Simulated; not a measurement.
How the smallest direct gap on the k points sampled of Sn2SbS2I3 (Cmcm, No. 63; the averaged high-symmetry structure, relaxed with PBEsol and held in its symmetry) moves with the method

No measured value is used here. The Cmcm structure is an average over lower-symmetry, polar arrangements that lie lower in energy, so these gaps are not those of the ground-state structure.

| level (code) | value (eV) |
|---|---|
| LDA | 0.58 |
| PBEsol | 0.60 |
| PBEsol+SOC | 0.49 |
| HSE06 | 1.15 |
| PBE0 | 1.77 |

Computed values are for a static lattice. Levels without +SOC have no spin–orbit coupling; where heavier elements are present it shifts gaps, mostly down, and can invert bands.  Values are at the PBEsol cell. Cutoffs and k meshes differ between the levels. The program's density-functional and Hartree–Fock values are scalar-relativistic unless marked +SOC, with PAW data made under PBE.

The program is an electronic-structure code.
